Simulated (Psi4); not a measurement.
# AlFH (SMILES [F][AlH]) at USVWN-RPA/pcseg-1 (density fitting)

We compute a short trajectory of AlFH. Input form: an ASE script.

Program for the calculation: Psi4 1.11.

## (1) The system as given

AlFH has 3 atoms, charge 0, and is taken as a doublet. As SMILES, `[F][AlH]`. The coordinates come from a PBE0-D4/def2-TZVP relaxation. The run starts from this shape.

Bond lengths: F1–Al2 1.656 Å, Al2–H3 1.607 Å. Angles: F1–Al2–H3 115.5°.

## (2) Molecular dynamics at USVWN-RPA/pcseg-1 (density fitting)

alfh.xyz

```xyz
3
AlFH
F      0.907100     0.893200     0.585600
Al    -0.432500     0.318000    -0.199500
H     -0.485400    -1.276100    -0.399300
```

run_ase.py

```python
import numpy as np
from ase.calculators.psi4 import Psi4
from ase.io import read
from ase import units
from ase.md.velocitydistribution import MaxwellBoltzmannDistribution, Stationary
from ase.md.verlet import VelocityVerlet

atoms = read('alfh.xyz')
calc = Psi4(atoms=atoms, method='svwn', basis='pcseg-1', memory='1600MB', num_threads=1, charge=0, multiplicity=2, label='alfh', reference='uks')
atoms.calc = calc

MaxwellBoltzmannDistribution(atoms, temperature_K=300.0, rng=np.random.default_rng(140))
Stationary(atoms)
dyn = VelocityVerlet(atoms, 0.5 * units.fs)
def show():
    ep, ek = atoms.get_potential_energy(), atoms.get_kinetic_energy()
    print(f'step {dyn.nsteps:3d}  Epot {ep:14.6f}  Ekin {ek:9.6f}  Etot {ep + ek:14.6f} eV  T {atoms.get_temperature():7.1f} K')
dyn.attach(show)
dyn.run(15)
```

Command:

```bash
python run_ase.py
```

alfh.dat:

```text
gradient() will perform analytic gradient computation.

   => Loading Basis Set <=

    Name: PCSEG-1
    Role: ORBITAL
    Keyword: BASIS

         ---------------------------------------------------------
                                   SCF
                              UKS Reference
                        1 Threads,   1525 MiB Core
         ---------------------------------------------------------

  ==> Geometry <==

    Molecular point group: c1
    Full point group: C1

    Geometry (in Angstrom), charge = 0, multiplicity = 2:

       Center              X                  Y                   Z               Mass
    ------------   -----------------  -----------------  -----------------  -----------------
         F            0.760725876766     0.438001358225     0.455797975125    18.998403162730
         AL          -0.509989797478    -0.237516063389    -0.299116707424    26.981538530000
         H           -0.686892576001    -1.897926239565    -0.584233083129     1.007825032230

  Running in c1 symmetry.

  Rotational constants: A =      9.61713  B =      0.52293  C =      0.49596 [cm^-1]
  Rotational constants: A = 288314.32306  B =  15677.02879  C =  14868.55437 [MHz]
  Nuclear repulsion =   43.780390994980245

  Charge       = 0
  Multiplicity = 2
  Electrons    = 23
  Nalpha       = 12
  Nbeta        = 11

  ==> Algorithm <==

  SCF Algorithm Type is DF.
  DIIS enabled.
  MOM disabled.
  Fractional occupation disabled.
  Guess Type is SAD.
  Energy threshold   = 1.00e-08
  Density threshold  = 1.00e-08
  Integral threshold = 1.00e-12

  ==> Primary Basis <==

  Basis Set: PCSEG-1
    Blend: PCSEG-1
    Number of shells: 17
    Number of basis functions: 37
    Number of Cartesian functions: 39
    Spherical Harmonics?: true
    Max angular momentum: 2

  ==> DFT Potential <==

   => LibXC <=

    Version 7.1.2

   => Composite Functional: SVWN <=

    Slater exchange
    Vosko, Wilk & Nusair (VWN5_RPA)

    Deriv               =              1
    GGA                 =          FALSE
    Meta                =          FALSE

    Exchange Hybrid     =          FALSE
    MP2 Hybrid          =          FALSE

   => Exchange Functionals <=

    1.0000         XC_LDA_X

   => Correlation Functionals <=

    1.0000   XC_LDA_C_VWN_RPA

   => LibXC Density Thresholds  <==

    XC_LDA_C_VWN_RPA:  1.00E-15
    XC_LDA_X:  1.00E-15

   => Molecular Quadrature <=

    Radial Scheme          =       TREUTLER
    Pruning Scheme         =           NONE
    Nuclear Scheme         =       TREUTLER

    Blocking Scheme        =         OCTREE
    BS radius alpha        =              1
    Pruning alpha          =              1
    Radial Points          =             75
    Spherical Points       =            302
    Total Points           =          66057
    Total Blocks           =            545
    Max Points             =            256
    Max Functions          =             37
    Weights Tolerance      =       1.00E-15

   => Loading Basis Set <=

    Name: (PCSEG-1 AUX)
    Role: JKFIT
    Keyword: DF_BASIS_SCF

  ==> Integral Setup <==

  DFHelper Memory: AOs need 0.003 GiB; user supplied 1.103 GiB.
  SCF_SUBTYPE=INCORE selected. In-core MEM_DF algorithm will be used.
  Using in-core AOs.

  ==> MemDFJK: Density-Fitted J/K Matrices <==

    J tasked:                   Yes
    K tasked:                    No
    wK tasked:                   No
    Memory [MiB]:              1129
    Algorithm:                 Core
    Schwarz Cutoff:           1E-12
    Mask sparsity (%):       0.1461
    Fitting Condition:        1E-10

   => Auxiliary Basis Set <=

  Basis Set: (PCSEG-1 AUX)
    Blend: DEF2-UNIVERSAL-JKFIT
    Number of shells: 69
    Number of basis functions: 223
    Number of Cartesian functions: 268
    Spherical Harmonics?: true
    Max angular momentum: 4

  Cached 100.0% of DFT collocation blocks in 0.015 [GiB].

  Minimum eigenvalue in the overlap matrix is 3.7402005917E-02.
  Reciprocal condition number of the overlap matrix is 1.1859228018E-02.
    Using symmetric orthogonalization.

  ==> Pre-Iterations <==

  SCF Guess: Superposition of Atomic Densities via on-the-fly atomic UHF (no occupation information).

   -------------------------
    Irrep   Nso     Nmo
   -------------------------
     A         37      37
   -------------------------
    Total      37      37
   -------------------------

  ==> Iterations <==

                           Total Energy        Delta E     RMS |[F,P]|

   @DF-UKS iter SAD:  -341.19848504261012   -3.41198e+02   0.00000e+00
   @DF-UKS iter   1:  -341.52395264185878   -3.25468e-01   1.38018e-02 ADIIS/DIIS
   @DF-UKS iter   2:  -340.77829331942644    7.45659e-01   4.13665e-02 ADIIS/DIIS
   @DF-UKS iter   3:  -341.61268019784745   -8.34387e-01   3.94421e-03 ADIIS/DIIS
   @DF-UKS iter   4:  -341.62071233277362   -8.03213e-03   6.77855e-04 ADIIS/DIIS
   @DF-UKS iter   5:  -341.62122211410576   -5.09781e-04   2.24147e-04 ADIIS/DIIS
   @DF-UKS iter   6:  -341.62126238326164   -4.02692e-05   3.25190e-05 DIIS
   @DF-UKS iter   7:  -341.62126320500221   -8.21741e-07   3.10845e-06 DIIS
   @DF-UKS iter   8:  -341.62126321344556   -8.44335e-09   5.90545e-07 DIIS
   @DF-UKS iter   9:  -341.62126321372710   -2.81545e-10   9.47572e-08 DIIS
   @DF-UKS iter  10:  -341.62126321373893   -1.18234e-11   1.31720e-08 DIIS
   @DF-UKS iter  11:  -341.62126321373938   -4.54747e-13   3.00105e-09 DIIS
  Energy and wave function converged.

  ==> Post-Iterations <==

   Electrons on quadrature grid:
      Nalpha   =   12.0000022964 ; deviation = 2.296e-06
      Nbeta    =   11.0000018769 ; deviation = 1.877e-06
      Ntotal   =   23.0000041733 ; deviation = 4.173e-06

   @Spin Contamination Metric:   1.431442434E-03
   @S^2 Expected:                7.500000000E-01
   @S^2 Observed:                7.514314424E-01
   @S   Expected:                5.000000000E-01
   @S   Observed:                5.000000000E-01

    Orbital Energies [Eh]
    ---------------------

    Alpha Occupied:

       1A    -55.146126     2A    -24.069732     3A     -3.958002
       4A     -2.592899     5A     -2.589536     6A     -2.586579
       7A     -1.070618     8A     -0.439680     9A     -0.385497
      10A     -0.385038    11A     -0.345770    12A     -0.194427

    Alpha Virtual:

      13A     -0.110540    14A     -0.036945    15A      0.023580
      16A      0.067311    17A      0.098039    18A      0.102588
      19A      0.182792    20A      0.422784    21A      0.471976
      22A      0.486758    23A      0.506970    24A      0.665406
      25A      0.772589    26A      1.014767    27A      1.034364
      28A      1.063702    29A      1.770442    30A      1.774341
      31A      1.870713    32A      2.141408    33A      2.353062
      34A      2.356301    35A      2.458025    36A      2.488722
      37A      2.810615

    Beta Occupied:

       1A    -55.143741     2A    -24.068151     3A     -3.954938
       4A     -2.589771     5A     -2.585419     6A     -2.583062
       7A     -1.067851     8A     -0.434096     9A     -0.383415
      10A     -0.380678    11A     -0.327606

    Beta Virtual:

      12A     -0.148765    13A     -0.090638    14A     -0.027245
      15A      0.040460    16A      0.078490    17A      0.114769
      18A      0.122460    19A      0.197365    20A      0.444537
      21A      0.501264    22A      0.521227    23A      0.528548
      24A      0.690902    25A      0.788068    26A      1.017795
      27A      1.039652    28A      1.067156    29A      1.797178
      30A      1.804768    31A      1.878300    32A      2.168374
      33A      2.354388    34A      2.357835    35A      2.460540
      36A      2.494967    37A      2.816038

    Final Occupation by Irrep:
              A
    DOCC [    11 ]
    SOCC [     1 ]
    NA   [    12 ]
    NB   [    11 ]

  @DF-UKS Final Energy:  -341.62126321373938

   => Energetics <=

    Nuclear Repulsion Energy =             43.7803909949802446
    One-Electron Energy =                -564.1994253059342554
    Two-Electron Energy =                 207.0128655226507703
    DFT Exchange-Correlation Energy =     -28.2150944254361917
    Empirical Dispersion Energy =           0.0000000000000000
    VV10 Nonlocal Energy =                  0.0000000000000000
    Total Energy =                       -341.6212632137393825

  UHF NO Occupations:
  HONO-2 :   10  A 1.9999168
  HONO-1 :   11  A 1.9994089
  HONO-0 :   12  A 1.0000000
  LUNO+0 :   13  A 0.0005911
  LUNO+1 :   14  A 0.0000832
  LUNO+2 :   15  A 0.0000357
  LUNO+3 :   16  A 0.0000040

Computation Completed

Properties will be evaluated at   0.000000,   0.000000,   0.000000 [a0]

Properties computed using the SCF density matrix

 Multipole Moments:

 ------------------------------------------------------------------------------------
     Multipole            Electronic (a.u.)      Nuclear  (a.u.)        Total (a.u.)
 ------------------------------------------------------------------------------------

 L = 1.  Multiply by 2.5417464519 to convert [e a0] to [Debye]
 Dipole X            :          0.4771433           -0.8886003           -0.4114570
 Dipole Y            :          1.8176072           -1.9721613           -0.1545542
 Dipole Z            :          0.4632079           -0.7002730           -0.2370650
 Magnitude           :                                                    0.4993833

 ------------------------------------------------------------------------------------

	total time  =          1 seconds =       0.02 minutes

         ------------------------------------------------------------
                                   SCF GRAD
         ------------------------------------------------------------

  ==> Geometry <==

    Molecular point group: c1
    Full point group: C1

    Geometry (in Angstrom), charge = 0, multiplicity = 2:

       Center              X                  Y                   Z               Mass
    ------------   -----------------  -----------------  -----------------  -----------------
         F            0.760725876766     0.438001358225     0.455797975125    18.998403162730
         AL          -0.509989797478    -0.237516063389    -0.299116707424    26.981538530000
         H           -0.686892576001    -1.897926239565    -0.584233083129     1.007825032230

  Nuclear repulsion =   43.780390994980245

  ==> Basis Set <==

  Basis Set: PCSEG-1
    Blend: PCSEG-1
    Number of shells: 17
    Number of basis functions: 37
    Number of Cartesian functions: 39
    Spherical Harmonics?: true
    Max angular momentum: 2

  ==> DFJKGrad: Density-Fitted SCF Gradients <==

    Gradient:                    1
    J tasked:                  Yes
    K tasked:                   No
    wK tasked:                  No
    Integrals threads:           1
    Memory [MiB]:             1144
    Schwarz Cutoff:          1E-12
    Fitting Condition:       1E-10

   => Auxiliary Basis Set <=

  Basis Set: (PCSEG-1 AUX)
    Blend: DEF2-UNIVERSAL-JKFIT
    Number of shells: 69
    Number of basis functions: 223
    Number of Cartesian functions: 268
    Spherical Harmonics?: true
    Max angular momentum: 4

  ==> DFT Potential <==

   => LibXC <=

    Version 7.1.2

   => Composite Functional: SVWN <=

    Slater exchange
    Vosko, Wilk & Nusair (VWN5_RPA)

    Deriv               =              1
    GGA                 =          FALSE
    Meta                =          FALSE

    Exchange Hybrid     =          FALSE
    MP2 Hybrid          =          FALSE

   => Exchange Functionals <=

    1.0000         XC_LDA_X

   => Correlation Functionals <=

    1.0000   XC_LDA_C_VWN_RPA

   => LibXC Density Thresholds  <==

    XC_LDA_C_VWN_RPA:  1.00E-15
    XC_LDA_X:  1.00E-15

   => Molecular Quadrature <=

    Radial Scheme          =       TREUTLER
    Pruning Scheme         =           NONE
    Nuclear Scheme         =       TREUTLER

    Blocking Scheme        =         OCTREE
    BS radius alpha        =              1
    Pruning alpha          =              1
    Radial Points          =             75
    Spherical Points       =            302
    Total Points           =          66057
    Total Blocks           =            545
    Max Points             =            256
    Max Functions          =             37
    Weights Tolerance      =       1.00E-15

  -Total Gradient:
     Atom            X                  Y                   Z
    ------   -----------------  -----------------  -----------------
       1       -0.025374261771    -0.008158793107    -0.014461898396
       2        0.030539281248     0.018264882692     0.018376281351
       3       -0.005270704698    -0.010275891197    -0.003990227182

	total time  =          1 seconds =       0.02 minutes
```

On the terminal:

```text
step   0  Epot   -9296.072933  Ekin  0.238855  Etot   -9295.834078 eV  T   616.0 K
step   1  Epot   -9296.071494  Ekin  0.237449  Etot   -9295.834044 eV  T   612.3 K
step   2  Epot   -9296.068167  Ekin  0.234160  Etot   -9295.834007 eV  T   603.8 K
step   3  Epot   -9296.063036  Ekin  0.229068  Etot   -9295.833968 eV  T   590.7 K
step   4  Epot   -9296.056326  Ekin  0.222397  Etot   -9295.833928 eV  T   573.5 K
step   5  Epot   -9296.048372  Ekin  0.214482  Etot   -9295.833889 eV  T   553.1 K
step   6  Epot   -9296.039587  Ekin  0.205736  Etot   -9295.833851 eV  T   530.5 K
step   7  Epot   -9296.030426  Ekin  0.196612  Etot   -9295.833814 eV  T   507.0 K
step   8  Epot   -9296.021349  Ekin  0.187569  Etot   -9295.833779 eV  T   483.7 K
step   9  Epot   -9296.012789  Ekin  0.179043  Etot   -9295.833746 eV  T   461.7 K
step  10  Epot   -9296.005130  Ekin  0.171414  Etot   -9295.833716 eV  T   442.0 K
step  11  Epot   -9295.998682  Ekin  0.164994  Etot   -9295.833688 eV  T   425.5 K
step  12  Epot   -9295.993671  Ekin  0.160009  Etot   -9295.833663 eV  T   412.6 K
step  13  Epot   -9295.990229  Ekin  0.156588  Etot   -9295.833641 eV  T   403.8 K
step  14  Epot   -9295.988384  Ekin  0.154762  Etot   -9295.833621 eV  T   399.1 K
step  15  Epot   -9295.988067  Ekin  0.154463  Etot   -9295.833605 eV  T   398.3 K
```

It took 20 s on 1 thread of Intel Xeon Platinum 8488C (Sapphire Rapids), shared host; peak memory 0.36 GiB.

Steps, from the record of the run:

| step | potential energy change (eV) | largest force (eV/Å) |
| --- | --- | --- |
| 0 | 0.0000 | 0.5749 |
| 1 | 0.0014 | 0.6973 |
| 2 | 0.0048 | 0.8609 |
| 3 | 0.0099 | 1.0379 |
| 4 | 0.0166 | 1.2119 |
| 5 | 0.0246 | 1.3777 |
| 6 | 0.0333 | 1.5312 |
| 7 | 0.0425 | 1.6697 |
| 8 | 0.0516 | 1.7909 |
| 9 | 0.0601 | 1.8932 |
| 10 | 0.0678 | 1.9752 |
| 11 | 0.0743 | 2.0361 |
| 12 | 0.0793 | 2.0751 |
| 13 | 0.0827 | 2.0920 |
| 14 | 0.0845 | 2.0867 |
| 15 | 0.0849 | 2.0594 |

## (3) Results

At USVWN-RPA/pcseg-1 (density fitting):

| quantity | value |
| --- | --- |
| potential energy of the last frame | -341.62126 Eh |
